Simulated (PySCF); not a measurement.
Species: C3H6S2.
Structure used (PBE0-D3(BJ)/def2-SVP), in Å, numbered top down from 1:
```xyz
11
C3H6S2 angstrom
C     -1.4495   -0.0998   -0.1983
C     -0.2876   -0.1547    0.7402
S     -0.4299   -0.0046    2.3549
C      1.0629   -0.3412    0.1078
S      1.6184    1.1979   -0.7034
H     -1.2407    0.6101   -1.0148
H     -1.5907   -1.0915   -0.6631
H     -2.3713    0.1842    0.3221
H      1.8017   -0.6664    0.8511
H      1.0178   -1.0818   -0.7075
H      1.6340    1.9357    0.4281
```

The closed-shell ground state was solved at several levels (PySCF, density fitting, gas phase, non-relativistic).

```csv
level,basis functions,total energy (Eh),HOMO (eV),LUMO (eV),gap (eV),dipole (D)
CAM-B3LYP/pcSseg-2,278,-914.3316,-7.88,-1.18,6.70,1.78
PBE0/pcSseg-1,129,-913.8211,-6.55,-2.30,4.25,1.58
PBE0/def2-TZVPD,257,-913.9409,-6.54,-2.31,4.23,1.83
CAM-B3LYP/def2-SVPD,162,-913.9205,-7.91,-1.23,6.68,1.83
PBE0/aug-cc-pVDZ,177,-913.8952,-6.53,-2.30,4.23,1.85
```

What might PBE0/6-31+G* (110 basis functions) give for the same quantities?

Total energy -913.8333 Eh, HOMO -6.56 eV, LUMO -2.33 eV, gap 4.23 eV, dipole 1.76 D.

How much does the basis alone move the frontier levels among the 4 PBE0 rows (the withheld one included)?

The HOMO by 0.03 eV and the LUMO by 0.03 eV. By rising basis size (HOMO, LUMO in eV): 6-31+G* -6.56, -2.33; pcSseg-1 -6.55, -2.30; aug-cc-pVDZ -6.53, -2.30; def2-TZVPD -6.54, -2.31.

How far do the dipole and the HOMO energy spread over the levels?

The dipole runs from 1.58 to 1.85 D (mean 1.77 D) and the HOMO from -7.91 to -6.53 eV.

One conformer stands for the species.

Wall times with 11 atoms in the input: TDDFT PBE0/6-31+G*, 9.9 s; PBE0/pcSseg-1 NMR shielding, 11 s; TDDFT PBE0/aug-cc-pVDZ, 21 s; TDDFT PBE0/def2-TZVPD, 38 s; CAM-B3LYP/pcSseg-2 NMR shielding, 45 s; TDDFT CAM-B3LYP/def2-SVPD, 2 min. They ran on one thread (processor not recorded). The times give a sense of scale, and aren't a controlled comparison.
